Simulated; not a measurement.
# C4H8O (tetrahydrofuran) at PBE0/6-31G(d) (spherical functions)

What is the vertical ionisation energy of C4H8O (tetrahydrofuran) at PBE0/6-31G* (spherical functions)? 

The results are computed with an electronic-structure code.

47 further runs of the same task are left out: 47 set aside as unsound or not needed. Runs told in other sessions of the task aren't counted.

## Step 1: Starting point

The species is C4H8O (13 atoms), meant as a singlet with charge 0. As SMILES, `C1CCOC1`. Geometry: relaxed at PBE0-D4/def2-TZVP. This is one conformer, not always the lowest.

Bond lengths: C1–C2 1.523 Å, C2–C3 1.520 Å, C3–O4 1.420 Å, C1–C5 1.520 Å, O4–C5 1.420 Å, C1–H6 1.091 Å, C1–H7 1.094 Å, C2–H8 1.091 Å, C2–H9 1.094 Å, C3–H10 1.093 Å, C3–H11 1.098 Å, C5–H12 1.093 Å, C5–H13 1.098 Å. Some angles: C1–C2–C3 101.4°, C2–C1–C5 101.4°, C2–C3–O4 106.3°, C3–O4–C5 110.0°, C1–C5–O4 106.3°, C1–C2–H8 113.7°, C1–C2–H9 110.3°, C3–C2–H8 112.8°, C3–C2–H9 110.4°, C2–C1–H6 113.7°.

## Step 2: The energy at PBE0/6-31G(d) (spherical functions)

run.yaml

```yaml
crystal:
  periodic: [false, false, false]
  atoms:
    - {symbol: C, position_ang: [-0.782950, 0.641660, 0.343720]}
    - {symbol: C, position_ang: [-0.186440, -0.683620, 0.800510]}
    - {symbol: C, position_ang: [0.532690, -1.139000, -0.459130]}
    - {symbol: O, position_ang: [0.953930, 0.041290, -1.126760]}
    - {symbol: C, position_ang: [0.323430, 1.176090, -0.551550]}
    - {symbol: H, position_ang: [-1.026680, 1.317900, 1.164350]}
    - {symbol: H, position_ang: [-1.693370, 0.467510, -0.236840]}
    - {symbol: H, position_ang: [-0.930580, -1.402640, 1.146090]}
    - {symbol: H, position_ang: [0.529740, -0.517830, 1.610350]}
    - {symbol: H, position_ang: [1.409050, -1.759740, -0.253660]}
    - {symbol: H, position_ang: [-0.142230, -1.707370, -1.113280]}
    - {symbol: H, position_ang: [-0.045950, 1.819240, -1.354950]}
    - {symbol: H, position_ang: [1.059360, 1.746510, 0.031140]}
basis:
  gaussian:
    orbitals: 6-31G_st_-spherical.json
hamiltonian:
  xc: {name: PBE0}
accuracy: high
output: {orbitals: {seedname: orbitals}}
```

The basis set 6-31G* is read from a file made from the Basis Set Exchange's data (not shown).

The run is started by

```bash
$ dft run run.yaml --threads 1 --pin off --max-ram 3480MiB --events-out events.jsonl --progress --plain --runs-dir runs
```

The log of the run:

```text
Warning: RAYON_NUM_THREADS=1 ignored (pool sized by the plan → 1); use --threads N
Functional definition: PBE0
  name "PBE0"
  parameter a = 0.25
  parameter kappa = 0.804
  parameter beta = 0.06672455060314922
  exchange = (1 - a)*pbe_x(kappa = kappa, mu = beta*pi^2/3) + a*exact_x
  correlation = pbe_c(beta = beta)
2212 factors; integrals over basis functions are off by at most 3.6e-9 eV
mean field evaluation 1: about -6312.7416 eV, gradient 4.5e1 eV
mean field evaluation 2: about -6311.6496 eV, gradient 5.1e1 eV
mean field evaluation 4: about -6317.4257 eV, gradient 2.3e0 eV
mean field evaluation 8: about -6317.7960 eV, gradient 1.6e-1 eV
mean field evaluation 16: about -6317.7961 eV, gradient 4.2e-6 eV
mean field -6317.79609447 eV, -232.1747241159 hartree, gradient 3.4e-8 eV, S^2 0.000000; 0 other end points of the search recorded, 0 dependent functions left out
reference -6317.79609622 eV, -232.1747241801 hartree; 20, 20 occupied and 66, 66 virtual orbitals, 2212 factors
Total energy: -6317.79609622 eV, -232.1747241801 hartree
```

Wall time 5.1 s (1 thread of Intel Xeon 6975P-C (Granite Rapids), shared host); peak memory 0.33 GiB.

## Step 3: The doublet cation

in.yaml

```yaml
crystal:
  periodic: [false, false, false]
  atoms:
    - {symbol: C, position_ang: [-0.782950, 0.641660, 0.343720]}
    - {symbol: C, position_ang: [-0.186440, -0.683620, 0.800510]}
    - {symbol: C, position_ang: [0.532690, -1.139000, -0.459130]}
    - {symbol: O, position_ang: [0.953930, 0.041290, -1.126760]}
    - {symbol: C, position_ang: [0.323430, 1.176090, -0.551550]}
    - {symbol: H, position_ang: [-1.026680, 1.317900, 1.164350]}
    - {symbol: H, position_ang: [-1.693370, 0.467510, -0.236840]}
    - {symbol: H, position_ang: [-0.930580, -1.402640, 1.146090]}
    - {symbol: H, position_ang: [0.529740, -0.517830, 1.610350]}
    - {symbol: H, position_ang: [1.409050, -1.759740, -0.253660]}
    - {symbol: H, position_ang: [-0.142230, -1.707370, -1.113280]}
    - {symbol: H, position_ang: [-0.045950, 1.819240, -1.354950]}
    - {symbol: H, position_ang: [1.059360, 1.746510, 0.031140]}
basis:
  gaussian:
    orbitals: 6-31G_st_-spherical.json
magnetization:
  spin_polarized: true
  initial_magnetization: 1
output: {orbitals: {seedname: orbitals}}
total_charge: 1
hamiltonian:
  xc: {name: PBE0}
accuracy: high
```

The basis set 6-31G* is read from a file made from the Basis Set Exchange's data (not shown).

The run is started by

```bash
$ dft run in.yaml --threads 1 --pin off --max-ram 3480MiB --events-out events.jsonl --progress --plain --runs-dir runs
```

The log of the run, shortened:

```text
Warning: RAYON_NUM_THREADS=1 ignored (pool sized by the plan → 1); use --threads N
[... 7 set-up lines as earlier in the session ...]
2212 factors; integrals over basis functions are off by at most 3.6e-9 eV
mean field evaluation 1: about -6299.7435 eV, gradient 4.2e1 eV
mean field evaluation 2: about -6298.1072 eV, gradient 4.7e1 eV
mean field evaluation 4: about -6308.2221 eV, gradient 4.2e0 eV
mean field evaluation 8: about -6308.6439 eV, gradient 2.9e-1 eV
mean field evaluation 16: about -6308.6445 eV, gradient 5.6e-4 eV
mean field -6308.64449035 eV, -231.8384088677 hartree, gradient 2.9e-8 eV, S^2 0.754317; 0 other end points of the search recorded, 0 dependent functions left out
reference -6308.64449224 eV, -231.8384089369 hartree; 20, 19 occupied and 66, 67 virtual orbitals, 2212 factors
Total energy: -6308.64449224 eV, -231.8384089369 hartree
```

Wall time 9.9 s (1 thread of Intel Xeon 6975P-C (Granite Rapids), shared host); peak memory 0.46 GiB.

## Step 4: Outcome

Level: PBE0/6-31G* (spherical functions).

| quantity | value |
| --- | --- |
| singlet C4H8O: total energy | -232.17472 Eh |
| singlet C4H8O: HOMO energy | -6.74 eV |
| singlet C4H8O: LUMO energy | 2.74 eV |
| singlet C4H8O: HOMO–LUMO gap | 9.48 eV |
| doublet cation: total energy | -231.83841 Eh |
| doublet cation: HOMO energy (highest over α and β) | -14.88 eV |
| doublet cation: LUMO energy (lowest over α and β) | -11.54 eV |
| doublet cation: ⟨S²⟩ | 0.754 |
| vertical ionisation energy (to the doublet cation) | 9.152 eV |

What this shows: The vertical ionisation energy comes to 9.15 eV (883 kJ/mol). −ε(HOMO) before ionisation, 6.74 eV, is 2.41 eV below this ionisation energy.
